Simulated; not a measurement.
Input file:

```yaml
crystal:
  periodic: [false, false, false]
  atoms:
    - {symbol: Al, position_ang: [0.000000, 0.000000, 0.000000]}
    - {symbol: Be, position_ang: [0.000000, 0.000000, 8.114000]}
basis:
  gaussian: {orbitals: 6-31G}
magnetization: {spin_polarized: false, initial_magnetization: 1}
hamiltonian: {pseudopotentials: {relativity: scalar}}
correlation: {method: ccsdtq, electrons: outside_noble_gas}
accuracy: high
```

```sh
$ dft run in.yaml --threads 1 --pin off --events-out ev --progress --plain --max-ram 2393MiB
```

The program prints:

```
424 factors; integrals over basis functions are off by at most 3.7e-9 eV
mean field evaluation 1: about -6988.2908 eV, gradient 2.1e0 eV
mean field evaluation 2: about -6988.2908 eV, gradient 2.1e0 eV
mean field evaluation 4: about -6988.4357 eV, gradient 2.3e-1 eV
mean field evaluation 8: about -6988.4327 eV, gradient 3.3e-7 eV
mean field evaluation 16: about -6988.4339 eV, gradient 7.4e-2 eV
mean field evaluation 32: about -6988.4348 eV, gradient 4.2e-2 eV
mean field evaluation 64: about -6988.4328 eV, gradient 9.9e-7 eV
mean field evaluation 96: about -6988.4328 eV, gradient 2.7e-4 eV
mean field evaluation 128: about -6988.4328 eV, gradient 2.7e-4 eV
mean field evaluation 160: about -6988.4326 eV, gradient 1.6e-1 eV
...
mean field -6988.43277134 eV, -256.8201674169 hartree, gradient 2.1e-8 eV, S^2 0.750000; 10 other end points of the search recorded, 0 dependent functions left out
...
determinant -6988.43277134 eV, -256.8201674169 hartree, with singles and doubles -6990.47801937 eV, -256.8953288957 hartree
determinant -6988.43269231 eV, -256.8201645124 hartree, with singles and doubles -6990.47786219 eV, -256.8953231195 hartree
determinant -6988.43277134 eV, -256.8201674169 hartree, with singles and doubles -6990.47837238 eV, -256.8953418686 hartree
determinant -6988.43269231 eV, -256.8201645124 hartree, with singles and doubles -6990.47822191 eV, -256.8953363389 hartree
6 core orbitals not correlated: weight in the atoms' cores, before any rotation towards them, 1.000 or more for the frozen orbitals, at most 0.000 for the correlated occupied ones
reference -6988.43277134 eV, -256.8201674169 hartree; 3, 2 occupied and 13, 14 virtual orbitals, 424 factors
second order -1.09444477 eV of doubles, -0.00022443 eV of singles
...
cycle  19  -2.04989495 eV  change   -6.8e-9 eV  update   1.9e-8
cycle  20  -2.04989495 eV  change   -1.4e-9 eV  update   1.2e-8
cycle  21  -2.04989495 eV  change   -1.1e-9 eV  update   9.0e-9
cycle  22  -2.04989495 eV  change  -7.4e-10 eV  update   5.2e-9
cycle  23  -2.04989495 eV  change  -8.6e-10 eV  update   3.3e-9
cycle  24  -2.04989495 eV  change  -2.0e-11 eV  update   2.8e-9
cycle  25  -2.04989495 eV  change  -5.2e-11 eV  update   3.4e-9
cycle  26  -2.04989495 eV  change   2.8e-11 eV  update   4.5e-9
cycle  27  -2.04989495 eV  change   1.3e-11 eV  update   2.6e-9
cycle  28  -2.04989495 eV  change   1.6e-11 eV  update  6.0e-10
Total energy: -6990.48266629 eV, -256.8954996668 hartree
Relativity: scalar
```

Ran on 1 thread of AMD EPYC 7B13, shared host: 9 s wall, 0.19 GiB peak host memory.
